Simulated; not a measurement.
## Anatase TiO2 (metastable phase): cohesive energy by level of theory

No measured value is used here.

```json
[
 {"level (code)": "LDA", "value (eV/atom)": "8.10", "cell (Å³/atom)": "11.02"},
 {"level (code)": "BLYP", "value (eV/atom)": "6.62", "cell (Å³/atom)": "11.96"},
 {"level (code)": "PBE", "value (eV/atom)": "6.89", "cell (Å³/atom)": "11.67"},
 {"level (code)": "revPBE", "value (eV/atom)": "6.46", "cell (Å³/atom)": "11.87"},
 {"level (code)": "RPBE", "value (eV/atom)": "6.42", "cell (Å³/atom)": "11.94"},
 {"level (code)": "PBE-D4", "value (eV/atom)": "7.08", "cell (Å³/atom)": "11.45"},
 {"level (code)": "PBEsol-D3(BJ)", "value (eV/atom)": "7.54", "cell (Å³/atom)": "11.14"},
 {"level (code)": "r²SCAN-D4", "value (eV/atom)": "6.86", "cell (Å³/atom)": "11.32"},
 {"level (code)": "HSE06", "value (eV/atom)": "6.44", "cell (Å³/atom)": "11.30"}
]
```

Free atoms are spin-polarised, in the lowest state found; at levels without +SOC their spin–orbit coupling is left out.  BLYP, HSE06: the free atom's electronic state is in doubt. Each level is taken at its own relaxed cell. Cutoffs and k meshes differ between the levels. The program's density-functional and Hartree–Fock values are scalar-relativistic unless marked +SOC, with PAW data made under PBE.

The program is a first-principles code.
